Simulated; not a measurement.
A run for the program: R-PBE/def2-TZVPP on C2H2 (SMILES C#C).

Input:
```yaml
crystal:
  periodic: [false, false, false]
  atoms:
    - {symbol: C, position_ang: [-0.00000000, -0.00000000, -0.60377881]}
    - {symbol: C, position_ang: [-0.00000000, -0.00000000, 0.60377881]}
    - {symbol: H, position_ang: [0.00000000, 0.00000000, -1.67421224]}
    - {symbol: H, position_ang: [0.00000000, 0.00000000, 1.67421224]}
basis:
  gaussian:
    orbitals: def2-TZVPP
hamiltonian:
  xc: {name: PBE}
accuracy: high
phonons: {}
scf: {lower_state_search: off}
```

The head of its log:

```
WARN dft: RAYON_NUM_THREADS=2 ignored (pool sized by the plan → 2); use --threads N
Functional definition: PBE
these checks for a lower state are left out or cut short: stability, starts, cluster_reference, orbital_swaps, neighbouring_geometries, increment
integrals: 0.10 GiB planned
1383 factors; integrals over basis functions are off by at most 1.9e-9 eV
mean field: 0.22 GiB planned
mean field evaluation 1: about -2096.0624 eV, gradient 4.9e1 eV
mean field evaluation 2: about -2090.6748 eV, gradient 6.5e1 eV
```

**Question.** Give the final energy of this run.

**Answer.** -77.2523 hartree.
